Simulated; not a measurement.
# Ligand exchange: NaCl + C4H10S → NaSH + C4H9Cl

Species: NaCl, singlet; C4H10S (isobutyl mercaptan) `CC(C)CS`, singlet; NaSH `[Na][SH]`, singlet; C4H9Cl (1-chloro-2-methylpropane) `CC(C)CCl`, singlet. The partners trade Cl for SH: Na–Cl and C–SH bonds give way to Na–SH and C–Cl.

Shapes, held fixed at every level: PBE0-D4/def2-TZVP. Flexible molecules stand in one conformer, not always the lowest. Programs: an electronic-structure code. Electronic energies: no zero-point or thermal term.

(1) Estimate ΔE of this reaction.

Answers

(1) The highest level, CCSD(T)/def2-TZVPP, gives ΔE = +80.8 kJ/mol; the levels span +73.6 to +83.5. The column of differences is taken from that level and isn't an error. No measured value is set beside it here. Outer-core shells of Na are correlated in most correlated rows, in sets that cover them unevenly. Core time is wall time times threads, on shared x86 and Arm servers, and rough.

| level | kind | ΔE (kJ/mol) | less CCSD(T)/def2-TZVPP | core time (sum over the molecules) |
| --- | --- | --- | --- | --- |
| PBE-D4/def2-TZVPP | GGA | +73.6 | -7.2 | 31 s |
| r2SCAN-D4/def2-TZVPP | meta-GGA | +82.2 | +1.4 | 46 s |
| B3LYP-D4/def2-TZVPP | global hybrid | +79.8 | -1.0 | 61 s |
| wB97M-V/def2-TZVPP | range-separated hybrid | +81.3 | +0.5 | 1.8 min |
| B2PLYP/def2-TZVPP | double hybrid | +80.1 | -0.7 | 68 s |
| MP2/def2-TZVPP | perturbation theory | +83.5 | +2.7 | – |
| CCSD(T)/def2-TZVPP | coupled cluster or CI | +80.8 | 0.0 | 31 min |

Time and hardware: 27 timed runs behind this (inputs of 2 to 15 atoms) needed 0.5 s to 16 min of wall time each (median 4.3 s), on 2 to 4 threads of Arm Neoverse V1 or Intel Xeon at 2.7 GHz (where recorded). For example: PBE-D4/def2-TZVPP single point (4 runs), 0.5 to 4.5 s each; CCSD(T)/def2-TZVPP single point (4 runs), 0.55 s to 16 min each. This isn't a like-for-like benchmark. Some hosts were shared, so the times are rough. The program was a development build.
